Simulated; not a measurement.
This script for a ladder of basis sets of CH5BO, SMILES BOC with the DFT code, driven from Python holds a mistake.

Script `run_basis.py`:
```python
'''Basis-set convergence for CH5BO.'''

import dft as az

GEOMETRY = '''
B    -0.64730    0.71050   -0.82280
O     0.34220   -0.28590   -0.78800
C     0.53450   -0.62840    0.54490
H    -1.75830    0.45990   -0.94040
H    -0.39290    1.89030   -0.81750
H    -0.34710   -1.04680    1.02670
H     1.37950   -1.41060    0.59720
H     0.98150    0.25400    1.14420
'''

ch5bo = az.Crystal.molecule()
for line in GEOMETRY.strip().splitlines():
    symbol, *xyz = line.split()
    ch5bo = ch5bo.atom(symbol, [float(v) for v in xyz])

calculation = ch5bo.calculation().correlation('mp2')

energies = {}
for basis in ['cc-pVDZ', 'cc-pVTZ']:
    r = calculation.basis(gaussian=basis).run(cores=2).report
    size = r['n_frozen'] + r['n_occupied'][0] + r['n_virtual'][0]
    energies[basis] = (r['reference_energy_ev'] / 27.211386246, r['free_energy_ev'] / 27.211386246)
    print(f'{basis:14s} {size:4d} orbitals  reference {energies[basis][0]:14.6f} Ha  total {energies[basis][1]:14.6f} Ha')

# two-point extrapolation: the basis-set error of the correlation energy falls as X^-3
small, large = (energies[b][1] - energies[b][0] for b in ('cc-pVDZ', 'cc-pVTZ'))
limit = (3 ** 3 * large - 2 ** 3 * small) / (3 ** 3 - 2 ** 3)
print(f'correlation energy: {small:.6f} and {large:.6f} Ha, extrapolated {limit:.6f} Ha')
print(f'share caught by the larger set: {100 * large / limit:.1f} %')
```

```console
$ python run_basis.py
Traceback (most recent call last):
  File "run_basis.py", line 25, in <module>
    r = calculation.basis(gaussian=basis).run(cores=2).report
        ~~~~~~~~~~~~~~~~~~~~~~~~~~~~~~~~~~~~~^^^^^^^^^
TypeError: Calculation.run() got an unexpected keyword argument 'cores'
$ echo $?
1
```

Why does it end like this?

The fault: run() has no such keyword. The change:

`run_basis.py`:
```python
'''Basis-set convergence for CH5BO.'''

import dft as az

GEOMETRY = '''
B    -0.64730    0.71050   -0.82280
O     0.34220   -0.28590   -0.78800
C     0.53450   -0.62840    0.54490
H    -1.75830    0.45990   -0.94040
H    -0.39290    1.89030   -0.81750
H    -0.34710   -1.04680    1.02670
H     1.37950   -1.41060    0.59720
H     0.98150    0.25400    1.14420
'''

ch5bo = az.Crystal.molecule()
for line in GEOMETRY.strip().splitlines():
    symbol, *xyz = line.split()
    ch5bo = ch5bo.atom(symbol, [float(v) for v in xyz])

calculation = ch5bo.calculation().correlation('mp2')

energies = {}
for basis in ['cc-pVDZ', 'cc-pVTZ']:
    r = calculation.basis(gaussian=basis).run().report
    size = r['n_frozen'] + r['n_occupied'][0] + r['n_virtual'][0]
    energies[basis] = (r['reference_energy_ev'] / 27.211386246, r['free_energy_ev'] / 27.211386246)
    print(f'{basis:14s} {size:4d} orbitals  reference {energies[basis][0]:14.6f} Ha  total {energies[basis][1]:14.6f} Ha')

# two-point extrapolation: the basis-set error of the correlation energy falls as X^-3
small, large = (energies[b][1] - energies[b][0] for b in ('cc-pVDZ', 'cc-pVTZ'))
limit = (3 ** 3 * large - 2 ** 3 * small) / (3 ** 3 - 2 ** 3)
print(f'correlation energy: {small:.6f} and {large:.6f} Ha, extrapolated {limit:.6f} Ha')
print(f'share caught by the larger set: {100 * large / limit:.1f} %')
```

The mended script runs so:

```console
$ python run_basis.py
cc-pVDZ          67 orbitals  reference    -140.317877 Ha  total    -140.733321 Ha
cc-pVTZ         160 orbitals  reference    -140.364933 Ha  total    -140.883460 Ha
correlation energy: -0.415444 and -0.518527 Ha, extrapolated -0.561931 Ha
share caught by the larger set: 92.3 %
```

What to keep in mind:
- The drop along the ladder measures the basis error, and is no property of the molecule.
- The geometry is a force-field or estimated start, not a minimum of this method, and the last set is no limit. Much of the fall in a total is atomic energy, which cancels in bond and reaction energies.
- Inner cores stay frozen, so this is valence correlation.
- An extrapolation from small basis sets is rough.
- Wall time of the script: 3.2 s on 1 thread of Arm Neoverse V1, on a shared host, peak memory 0.29 GiB.
